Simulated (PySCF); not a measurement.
# SiHF2 (SMILES F[SiH]F) at 4 levels

Aim: a comparison of 4 runs (U-wB97X-V/STO-6G, UB2PLYP/STO-6G, NEVPT2(3,3)/STO-6G, FCI/STO-6G) of SiHF2. 

The results are computed with PySCF 2.14.0.

15 further runs of the same task are left out: 5 that didn't finish, 10 set aside as unsound or not needed.

## 1. The structure to begin with

SiHF2 has 4 atoms, charge 0, and is taken as a doublet. SMILES: `F[SiH]F`. The Si2–F3 distance was set to 2.891 Å, away from the relaxed value. At this shape a bond of the SMILES string is far longer than usual.

Bond lengths: F1–Si2 1.606 Å, Si2–H4 1.439 Å. Angles: F1–Si2–H4 108.7°. A long bond or contact: Si2–F3 2.891 Å.

## 2. The energy at U-wB97X-V/STO-6G (run 1)

File calc.py:

```python
from pyscf import gto, dft

system = gto.M(
    atom='''
F      4.142030    -0.367230    -0.848351
Si     1.770405    -2.249152    -0.642012
F     -2.332300     1.353497    -0.477685
H      1.890157    -3.540666     1.748945
''',
    unit='bohr',
    max_memory=1860,
    verbose=4,
    spin=1,
    basis='sto-6g',
    charge=0,
)

ks = dft.UKS(system, xc='wb97x-v')
ks.nlcgrids.level = 1
ks.grids.level = 5
ks.conv_tol = 1e-10
ks.kernel()
if not ks.converged:
    ks = ks.newton().run(ks.mo_coeff, ks.mo_occ)

etot = ks.e_tot
print('Final energy', etot)
```

Command:

```bash
$ OMP_NUM_THREADS=1 python calc.py
```

Log:

```text
PySCF version 2.14.0

[... 161 lines left out ...]
converged SCF energy = -487.412700534621  <S^2> = 0.763455  2S+1 = 2.01341
Final energy -487.41270053462057
```

Run time: 40 s. Hardware: 1 thread of Arm Neoverse V2, shared host; peak memory 0.21 GiB.

## 3. The energy at UB2PLYP/STO-6G (run 2)

File start.xyz:

```xyz
4

F      2.191868    -0.194330    -0.448928
Si     0.936858    -1.190200    -0.339738
F     -1.234200     0.716240    -0.252780
H      1.000228    -1.873640     0.925502
```

File calc.py:

```python
from pyscf import gto, dft, mp

mol = gto.M(
    atom='start.xyz',
    verbose=3,
    max_memory=1860,
    spin=1,
    basis='sto-6g',
)

mf = dft.UKS(mol)
mf.xc = '0.53*HF + 0.47*B88, 0.73*LYP'
mf.conv_tol = 1e-10
mf.grids.level = 5
mf.kernel()
if not mf.converged:
    mf = mf.newton().run(mf.mo_coeff, mf.mo_occ)

pt = mp.MP2(mf, frozen=7).run()
energy = mf.e_tot + 0.27 * pt.e_corr
print('PT2 part  %.8f' % (0.27 * pt.e_corr))
print('E(%s) = %.9f' % ('B2PLYP', energy))
```

Command:

```bash
$ OMP_NUM_THREADS=1 python calc.py
```

Log:

```text
WARN: HOMO -0.206948164611024 >= LUMO -0.206948164611025

converged SCF energy = -487.137316483863  <S^2> = 0.76848774  2S+1 = 2.0184031
E(UMP2) = -487.217240921363  E_corr = -0.0799244375002173
E(SCS-UMP2) = -487.221172508928  E_corr = -0.0838560250646924
PT2 part  -0.02157960
E(B2PLYP) = -487.158896082
```

Run time: 11 s. Hardware: 1 thread of Arm Neoverse V2, shared host; peak memory 0.21 GiB.

Run 3 isn't shown in full; the table further down has it.

## 4. The energy at FCI/STO-6G (run 4)

File input.py:

```python
from pyscf import gto, mcscf

mol = gto.M(
    atom='F 2.191868 -0.194330 -0.448928; Si 0.936858 -1.190200 -0.339738; F -1.234200 0.716240 -0.252780; H 1.000228 -1.873640 0.925502',
    verbose=3,
    charge=0,
    basis='sto-6g',
    max_memory=1860,
    spin=1,
)

mf = mol.ROHF()
mf.conv_tol = 1e-10
mf.kernel()
if not mf.converged:
    mf = mf.newton().run(mf.mo_coeff, mf.mo_occ)

cas = mcscf.CASCI(mf, mf.mo_coeff.shape[-1] - 7, (mol.nelec[0] - 7, mol.nelec[1] - 7))  # full CI above the frozen core
cas.fix_spin_(ss=0.75)
cas.kernel()
energy = cas.e_tot
print(f'total energy: {energy:.8f} hartree')
```

Command:

```bash
$ OMP_NUM_THREADS=1 python input.py
```

Log:

```text
converged SCF energy = -486.282685894506
CASCI E = -486.356686426307  E(CI) = -76.8474788350690  S^2 = 0.7500000
total energy: -486.35668643 hartree
```

It took 31 s on 1 thread of Arm Neoverse V2, shared host; peak memory 0.16 GiB.

## 5. The series

| run | level | nlc grid | frozen core orbitals | energy (Eh) | dipole moment (D) of the reference | wall time |
| --- | --- | --- | --- | --- | --- | --- |
| 1 | U-wB97X-V/STO-6G | 1 | – | -487.412701 | 0.57 | 40 s |
| 2 | UB2PLYP/STO-6G | – | 7 | -487.158896 | 0.41 | 11 s |
| 3 | NEVPT2(3,3)/STO-6G | – | – | -486.337928 | 0.63 | 1.5 s |
| 4 | FCI/STO-6G | – | 7 | -486.356686 | 0.63 | 31 s |

## 6. Results

```
                                          quantity          value
                               run 4: total energy  -486.35669 Eh
       run 4: dipole moment (Hartree–Fock density)         0.63 D
run 4: correlation energy (7 core orbitals frozen)      -74.0 mEh
```

In words: Totals of different functionals can't be ranked against each other. In runs 1, 2, 3, 4 the basis is minimal, so the values are rough. All runs together took 83 s, the longest 40 s.
